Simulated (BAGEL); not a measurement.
# [C2H3O2]− (SMILES CC(=O)[O-]) at HF/aug-cc-pVDZ (density fitting with cc-pvqz-jkfit)

What is the vertical singlet–triplet gap of [C2H3O2]− at HF/aug-cc-pVDZ (density fitting with cc-pvqz-jkfit)? 

The results are computed with BAGEL 1.2.2.

## (1) Starting point

[C2H3O2]−: 7 atoms, total charge -1, spin state singlet. As SMILES, `CC(=O)[O-]`. Geometry: relaxed at PBE0-D4/def2-TZVPD.

Bond lengths: C1–C2 1.551 Å, C2–O3 1.249 Å, C2–O4 1.249 Å, C1–H5 1.093 Å, C1–H6 1.093 Å, C1–H7 1.096 Å. Angles: C1–C2–O3 115.4°, C1–C2–O4 115.7°, O3–C2–O4 128.8°, C2–C1–H5 111.3°, C2–C1–H6 110.9°, C2–C1–H7 108.4°, H5–C1–H6 110.5°, H5–C1–H7 108.0°, H6–C1–H7 107.6°.

## (2) A single-point energy at HF/aug-cc-pVDZ (density fitting with cc-pvqz-jkfit)

Contents of calc.json:

```json
{ "bagel": [

{
  "title": "molecule",
  "basis": "aug-cc-pvdz.json",
  "df_basis": "cc-pvqz-jkfit",
  "angstrom": true,
  "geometry": [
    { "atom": "C", "xyz": [   -0.330920,    0.543710,   -0.162520 ] },
    { "atom": "C", "xyz": [    0.477780,   -0.726730,    0.207010 ] },
    { "atom": "O", "xyz": [    0.854490,   -0.795460,    1.396380 ] },
    { "atom": "O", "xyz": [    0.642140,   -1.552770,   -0.715750 ] },
    { "atom": "H", "xyz": [   -0.276320,    0.751400,   -1.234250 ] },
    { "atom": "H", "xyz": [    0.014860,    1.407290,    0.412090 ] },
    { "atom": "H", "xyz": [   -1.382010,    0.372570,    0.097040 ] }
  ]
},
{ "title": "hf", "charge": -1 },
{ "title": "print", "file": "orbitals.molden", "orbitals": true }

]}
```

The basis set aug-cc-pVDZ is read from a file made from the Basis Set Exchange's data (not shown).

Run with:

```
$ BAGEL_NUM_THREADS=1 BAGEL calc.json > calc.out
```

Log:

```text
* using 1 threads per process

  ===============================================================
  ===============================================================

  *** Geometry ***

  { "atom" : "C", "xyz" : [     -0.625348,      1.027463,     -0.307118 ] },
  { "atom" : "C", "xyz" : [      0.902873,     -1.373321,      0.391192 ] },
  { "atom" : "O", "xyz" : [      1.614752,     -1.503202,      2.638776 ] },
  { "atom" : "O", "xyz" : [      1.213469,     -2.934310,     -1.352571 ] },
  { "atom" : "H", "xyz" : [     -0.522169,      1.419940,     -2.332394 ] },
  { "atom" : "H", "xyz" : [      0.028081,      2.659393,      0.778737 ] },
  { "atom" : "H", "xyz" : [     -2.611620,      0.704055,      0.183379 ] },

  Number of auxiliary basis functions:      577

  Since a DF basis is specified, we compute 2- and 3-index integrals:
    o Being stored without compression. Storage requirement is 0.065 GB

  Number of basis functions:      119
  Number of electrons      :       31

    * METHOD: MOLECULE                             0.40

  *** RHF ***

  === Nuclear Repulsion ===
   112.2103677866

      * DIIS with orbital gradients will be used.

  === RHF iteration (aug-cc-pvdz.json) ===
      0       -226.92037026          0.01821480           0.10
      1       -227.16567734          0.01139934           0.10
      2       -227.27229348          0.00191873           0.10
      3       -227.27480645          0.00096918           0.09
      4       -227.27542232          0.00012859           0.09
      5       -227.27544047          0.00004983           0.09
      6       -227.27544302          0.00002060           0.09
      7       -227.27544374          0.00000437           0.10
      8       -227.27544378          0.00000113           0.09
      9       -227.27544378          0.00000044           0.09
     10       -227.27544378          0.00000018           0.09
     11       -227.27544378          0.00000005           0.09
     12       -227.27544378          0.00000003           0.10
     13       -227.27544378          0.00000001           0.09
     14       -227.27544378          0.00000000           0.09
    * SCF iteration converged.

    * Permanent dipole moment:
           (    0.836747,    -1.333637,     0.392008) a.u.

    * METHOD: HF                                   1.63

    * METHOD: PRINT                                0.03

  ===============================================================
```

Wall time 2.2 s (1 thread of Arm Neoverse V1, shared host); peak memory 0.16 GiB.

## (3) The triplet, same level

calc.json, as its differences from that of step 2:

```diff
@@ -17,4 +17,12 @@
 },
-{ "title": "hf", "charge": -1 },
-{ "title": "print", "file": "orbitals.molden", "orbitals": true }
+{
+  "title": "uhf",
+  "charge": -1,
+  "nopen": 2
+},
+{
+  "title": "print",
+  "file": "orbitals.molden",
+  "orbitals": true
+}
```

The basis set aug-cc-pVDZ is read from a file made from the Basis Set Exchange's data (not shown).

Run with:

```
$ BAGEL_NUM_THREADS=1 BAGEL calc.json > calc.out
```

Log:

```text
* using 1 threads per process

  ===============================================================
  ===============================================================

  *** Geometry ***

  { "atom" : "C", "xyz" : [     -0.625348,      1.027463,     -0.307118 ] },
  { "atom" : "C", "xyz" : [      0.902873,     -1.373321,      0.391192 ] },
  { "atom" : "O", "xyz" : [      1.614752,     -1.503202,      2.638776 ] },
  { "atom" : "O", "xyz" : [      1.213469,     -2.934310,     -1.352571 ] },
  { "atom" : "H", "xyz" : [     -0.522169,      1.419940,     -2.332394 ] },
  { "atom" : "H", "xyz" : [      0.028081,      2.659393,      0.778737 ] },
  { "atom" : "H", "xyz" : [     -2.611620,      0.704055,      0.183379 ] },

  Number of auxiliary basis functions:      577

  Since a DF basis is specified, we compute 2- and 3-index integrals:
    o Being stored without compression. Storage requirement is 0.065 GB

  Number of basis functions:      119
  Number of electrons      :       31

    * METHOD: MOLECULE                             0.40

  *** Open-shell HF ***

  === Nuclear Repulsion ===
   112.2103677866

      * DIIS with orbital gradients will be used.

  === UHF iteration (aug-cc-pvdz.json) ===
      0       -226.73211951          0.03221615           0.22
      1       -226.89368234          0.03487722           0.22
      2       -227.06821672          0.01308532           0.22
      3       -227.11450969          0.00388963           0.22
      4       -227.11857936          0.00123840           0.22
      5       -227.12053043          0.00068322           0.23
      6       -227.12192130          0.00089065           0.22
      7       -227.12159996          0.00084610           0.22
      8       -227.12089828          0.00062480           0.22
      9       -227.12078119          0.00026793           0.22
     10       -227.12092260          0.00014087           0.22
     11       -227.12095717          0.00008878           0.22
     12       -227.12096951          0.00005509           0.22
     13       -227.12096870          0.00002582           0.22
     14       -227.12096850          0.00001086           0.22
     15       -227.12096851          0.00000334           0.22
     16       -227.12096854          0.00000255           0.22
     17       -227.12096856          0.00000242           0.22
     18       -227.12096857          0.00000241           0.22
     19       -227.12096857          0.00000241           0.22
     20       -227.12096857          0.00000246           0.22
     21       -227.12096855          0.00000219           0.22
     22       -227.12096853          0.00000183           0.22
     23       -227.12096852          0.00000155           0.22
     24       -227.12096852          0.00000097           0.22
     25       -227.12096852          0.00000064           0.22
     26       -227.12096853          0.00000061           0.22
     27       -227.12096853          0.00000047           0.22
     28       -227.12096853          0.00000039           0.22
     29       -227.12096853          0.00000043           0.22
     30       -227.12096853          0.00000024           0.22
     31       -227.12096853          0.00000021           0.22
     32       -227.12096853          0.00000008           0.22
     33       -227.12096853          0.00000005           0.22
     34       -227.12096853          0.00000003           0.22
     35       -227.12096853          0.00000002           0.22
     36       -227.12096853          0.00000001           0.22
     37       -227.12096853          0.00000001           0.22
     38       -227.12096853          0.00000001           0.22
     39       -227.12096853          0.00000001           0.22
     40       -227.12096853          0.00000001           0.22
     41       -227.12096853          0.00000001           0.22
    * SCF iteration converged.

    * S^2 (UHF) is 2.0393

    * Permanent dipole moment:
           (   -2.276011,     2.516598,    -0.548400) a.u.

    * METHOD: UHF                                  9.47

    * METHOD: PRINT                                0.03

  ===============================================================
```

Wall time 10 s (1 thread of Arm Neoverse V1, shared host); peak memory 0.16 GiB.

## (4) Results

At HF/aug-cc-pVDZ (density fitting with cc-pvqz-jkfit):

```
                                                      quantity          value
                                         singlet: total energy  -227.27544 Eh
                                          singlet: HOMO energy       -5.10 eV
                                          singlet: LUMO energy        3.97 eV
singlet: HOMO–LUMO gap (to an unbound level, set by the basis)        9.07 eV
                                         triplet: total energy  -227.12097 Eh
                                                 triplet: ⟨S²⟩          2.039
              vertical energy of the triplet above the singlet       4.203 eV
```

In words: At this shape the triplet lies 4.20 eV (97 kcal/mol) above the singlet. For an anion a state so high probably lies above electron detachment.
